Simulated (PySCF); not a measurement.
Isomers of C3H5F, one GFN2-xTB conformer each. Single-point energies are computed at PBE0/pcSseg-1 (PySCF, gas phase, no added dispersion term), electronic only.

| SMILES | GFN2-xTB relative energy (kcal/mol) |
| --- | --- |
| C/C=C/F | 1.5 |
| C=C(C)F | 0.0 |
| C=CCF | 7.0 |
| FC1CC1 | 1.0 |

Conformers: `[CH2:1]=[CH:2][CH2:3][F:4]` with C1–C2–C3–F4 0°.

**Question.** What does PBE0/pcSseg-1 give for the same structures?

**Answer.** 
```csv
SMILES,PBE0/pcSseg-1 E (Eh),PBE0/pcSseg-1 (kcal/mol),GFN2-xTB (kcal/mol),point group
C=C(C)F,-216.88468,0.0,0.0,Cs
C/C=C/F,-216.87800,4.2,1.5,Cs
C=CCF,-216.87230,7.8,7.0,Cs
FC1CC1,-216.86800,10.5,1.0,Cs
```

Both levels put the same isomer lowest; measured from each level's own lowest isomer, the values differ by up to 9.5 kcal/mol (FC1CC1: 1.0 against 10.5). As drawn, the lowest has a C=C bond outside aromatic rings, which the highest lacks; the highest has a three-membered ring, which the lowest lacks.

**Question.** Which frontier levels, dipoles and rotational constants go with these structures?

**Answer.** 
```json
{"SMILES": "C=C(C)F", "HOMO (eV, PBE0/pcSseg-1)": "-7.37", "LUMO (eV)": "0.59", "dipole (D)": "1.65", "A, B, C (MHz)": "10187, 9105, 4955"}
{"SMILES": "C/C=C/F", "HOMO (eV, PBE0/pcSseg-1)": "-7.23", "LUMO (eV)": "0.66", "dipole (D)": "1.80", "A, B, C (MHz)": "43847, 3902, 3664"}
{"SMILES": "C=CCF", "HOMO (eV, PBE0/pcSseg-1)": "-7.72", "LUMO (eV)": "0.28", "dipole (D)": "1.74", "A, B, C (MHz)": "17720, 5969, 4596"}
{"SMILES": "FC1CC1", "HOMO (eV, PBE0/pcSseg-1)": "-8.14", "LUMO (eV)": "1.59", "dipole (D)": "1.74", "A, B, C (MHz)": "17378, 6843, 5959"}
```

Cost: 4 timed runs behind this (PBE0/pcSseg-1 NMR shielding; inputs of 9 atoms) took 4.1 to 7.9 s of wall time each, on one thread (processor not recorded).
